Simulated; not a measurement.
Coupled-cluster diagnostics for C₅H₅⁻.

Geometry of the singlet (PBE-D4/def2-SVPD):

```xyz
10

C     0.7696   -0.2839    0.3089
C    -0.6582    0.4918   -1.0088
C     0.4884   -0.2307   -1.1836
C    -0.4995    0.5162    0.5022
C    -0.4375   -0.9488    1.0506
H     0.8751   -0.8136   -2.0424
H    -0.2008   -0.8389    2.1499
H    -0.5551    1.4281    1.1251
H    -1.5173    0.6948   -1.6778
H     1.7352   -0.0150    0.7758
```

Correlated methods freeze 5 core orbitals. Another isomer (singlet) lies 4.38 eV lower at PBE0-D4/def2-TZVPD; other spin states weren't run for this one.

(1) Estimate the CCSD(T) correlation energy, the shares of MP2 and (T), T1 and the reference's ⟨S²⟩ for: charge -1, singlet, own geometry in def2-TZVPD; and the rough time on 4 threads of Intel Xeon on a shared host.

Results:

(1) 
| state | basis | correlation (eV) | MP2 share (%) | (T) share (%) | T1 | ⟨S²⟩ (pure) | wall time | remarks |
| --- | --- | --- | --- | --- | --- | --- | --- | --- |
| charge -1, singlet, own geometry | def2-TZVPD | -24.337 | 92.3 | 5.2 | 0.015 | 0.00 (0.00) | 6.3 min | restricted SCF unstable |
Customary marks for T1 are 0.02 (closed shells), 0.045 (open shells) and about 0.05 (3d metals). T1 stays under 0.02 throughout.
